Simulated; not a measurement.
# CH₂F₂N₂: geometry optimisation

Computed with an electronic-structure code. Level: RKS r2SCAN0-D4/def2-SVPD.

## Step 1: Where the work starts

7 atoms, charge 0, spin multiplicity 1.

Atoms are counted from 1 here; the program's logs count them from 0.

Bond lengths: N1–N2 1.111 Å, F3–C4 1.372 Å, C4–F5 1.371 Å, C4–H6 1.109 Å, C4–H7 1.108 Å. Angles: F3–C4–F5 108.7°, F3–C4–H6 108.5°, F3–C4–H7 108.6°, F5–C4–H6 108.7°, F5–C4–H7 108.8°, H6–C4–H7 113.4°.

Coordinates:

```
N     0.29687   -0.15357   -3.22206
N    -0.13575    0.30092   -2.30511
F     0.93936   -0.73898    0.54412
C    -0.06285    0.03303    1.07417
F    -0.44559   -0.50790    2.27389
H     0.33528    1.05255    1.25424
H    -0.92722    0.01395    0.38085
```

## Step 2: Relaxation

input.yaml

```yaml
crystal:
  periodic: [false, false, false]
  atoms:
    - { symbol: "N", position_ang: [0.296872, -0.153573, -3.222062] }
    - { symbol: "N", position_ang: [-0.135755, 0.300918, -2.305113] }
    - { symbol: F, position_ang: [0.939356, -0.738979, 0.544121] }
    - { symbol: C, position_ang: [-0.062848, 0.033029, 1.074171] }
    - { symbol: F, position_ang: [-0.445593, -0.507899, 2.273894] }
    - { symbol: H, position_ang: [0.335284, 1.052554, 1.254237] }
    - { symbol: H, position_ang: [-0.927216, 0.013951, 0.380852] }
basis:
  gaussian: { orbitals: def2-SVPD }
hamiltonian:
  xc: { name: r2SCAN0 }
  dispersion: d4
output:
  forces: true
relax:
  f_tol: 0.003
  max_steps: 120
```

Run with:

```
> dft run input.yaml --threads 1 --pin off --max-ram 2560MiB --backend cpu --events-out ev --progress --plain --runs-dir out
```

**Question.** How long does this run take on 1 thread of Arm Neoverse V2, shared host, and how much memory does it need?

About 2.3 min, with a peak of 0.24 GiB.
